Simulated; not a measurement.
Debugging vertical and adiabatic energies of changing the electron count of CH₃LiS, SMILES [Li][S]C (the Python package of the program (0.2.0)).

Input file `ch3lis.xyz`:
```text
6

Li   -0.26960   -2.17950    1.09160
S    -1.23370   -0.63870   -0.40680
C     0.12980    0.51000   -0.21840
H     1.17740    0.01280   -0.50730
H     0.00540    1.39390   -0.86150
H     0.23280    0.83750    0.85610
```

The script, `adiabatic_ch3lis.py`:
```python
"""How CH3LiS relaxes after losing an electron."""

import itertools

import dft as az
from ase.data import atomic_numbers, covalent_radii
import numpy as np

SETTINGS = {
    "basis": "6-31G*X",
    "xc": "B3LYP",
    "charge": 1,
}


def main() -> None:
    molecule = az.Crystal.molecule_from_extxyz("ch3lis.xyz")

    setup = (
        molecule.calculation()
        .basis(gaussian=SETTINGS["basis"])
        .functional(SETTINGS["xc"])
    )
    symbols = [site.symbol for site in molecule.cartesian_sites]
    start = np.array([site.position_ang for site in molecule.cartesian_sites], dtype=float)
    r = setup.relax(force_tolerance=0.01, max_steps=30).run(threads=1, pin="off").report
    end = np.array(r["positions_ang"])

    minimum = az.Crystal.molecule()
    for symbol, place in zip(symbols, end):
        minimum = minimum.atom(symbol, place.tolist())
    ion = (
        minimum.calculation()
        .basis(gaussian=SETTINGS["basis"])
        .functional(SETTINGS["xc"])
        .charge(SETTINGS["charge"])
        .spin("collinear", total=1)
    )
    vertical = ion.run(threads=1, pin="off").report
    settled = ion.relax(force_tolerance=0.01, max_steps=80).run(threads=1, pin="off").report
    print(f"vertical ionisation energy   {vertical['free_energy_ev'] - r['free_energy_ev']:.3f} eV")
    print(f"adiabatic, no zero point     {settled['free_energy_ev'] - r['free_energy_ev']:.3f} eV")
    print(f"relaxation energy of the ion {vertical['free_energy_ev'] - settled['free_energy_ev']:.3f} eV")
    ionised = np.array(settled["positions_ang"])
    # pairs closer than 1.2 times the sum of covalent radii, before or after
    radius = [covalent_radii[atomic_numbers[s]] for s in symbols]
    span = lambda where, i, j: np.linalg.norm(where[i] - where[j])
    bonded = [(i, j) for i, j in itertools.combinations(range(len(symbols)), 2) if min(span(end, i, j), span(ionised, i, j)) < 1.2 * (radius[i] + radius[j])]
    print("pair        before    after (A)")
    for i, j in bonded:
        print(f"{symbols[i]}{i}-{symbols[j]}{j}".ljust(10), f"{span(end, i, j):8.4f} {span(ionised, i, j):8.4f}")
    for first, second in list(itertools.combinations(bonded, 2)):
        shared = set(first) & set(second)
        if shared and symbols[(j := shared.pop())] != "H":
            i, k = sorted((set(first) | set(second)) - {j})
            u, v = ionised[i] - ionised[j], ionised[k] - ionised[j]
            angle = np.degrees(np.arccos(np.clip(u @ v / np.linalg.norm(u) / np.linalg.norm(v), -1, 1)))
            print(f"final angle {symbols[i]}{i}-{symbols[j]}{j}-{symbols[k]}{k}: {angle:.2f} deg")


if __name__ == "__main__":
    main()
```

```console
$ python adiabatic_ch3lis.py
Traceback (most recent call last):
  File "adiabatic_ch3lis.py", line 62, in <module>
    main()
    ~~~~^^
  File "adiabatic_ch3lis.py", line 26, in main
    r = setup.relax(force_tolerance=0.01, max_steps=30).run(threads=1, pin="off").report
        ~~~~~~~~~~~~~~~~~~~~~~~~~~~~~~~~~~~~~~~~~~~~~~~~~~~^^^^^^^^^^^^^^^^^^^^^^
  ...
dft.GaussianBasisError: pseudopotentials/gaussian/6-31g_st_x.bse can't be read: No such file or directory (os error 2)
```
(Library frames cut from the traceback.)

Find the fault and give the corrected script.


```diff
--- before
+++ after
@@ -9,3 +9,3 @@
 SETTINGS = {
-    "basis": "6-31G*X",
+    "basis": "6-31G*",
     "xc": "B3LYP",
@@ -25,3 +25,3 @@
     start = np.array([site.position_ang for site in molecule.cartesian_sites], dtype=float)
-    r = setup.relax(force_tolerance=0.01, max_steps=30).run(threads=1, pin="off").report
+    r = setup.relax(force_tolerance=0.01, max_steps=100).run(threads=1, pin="off").report
     end = np.array(r["positions_ang"])
```

The mended script runs so:

```console
$ python adiabatic_ch3lis.py
vertical ionisation energy   7.383 eV
adiabatic, no zero point     7.194 eV
relaxation energy of the ion 0.189 eV
pair        before    after (A)
Li0-S1       2.1656   2.4315
S1-C2        1.8530   1.8158
C2-H3        1.0943   1.0898
C2-H4        1.0935   1.0973
C2-H5        1.0942   1.0978
final angle Li0-S1-C2: 110.41 deg
final angle S1-C2-H3: 114.11 deg
final angle S1-C2-H4: 107.29 deg
final angle S1-C2-H5: 107.14 deg
final angle H3-C2-H4: 110.71 deg
final angle H3-C2-H5: 110.58 deg
final angle H4-C2-H5: 106.66 deg
```

Reading the output:
- The energies are electronic: no zero-point or thermal terms, and the basis set is short of its limit. The product may relax into another structure. Each relaxation finds its nearest minimum, which needn't be the lowest.
- b3lyp holds the VWN-RPA fit, as in Gaussian; the form of ORCA and Turbomole is b3lyp5.
- Timing: 76 s on 1 thread of Arm Neoverse V2, with other jobs on the host, peak memory 0.22 GiB.
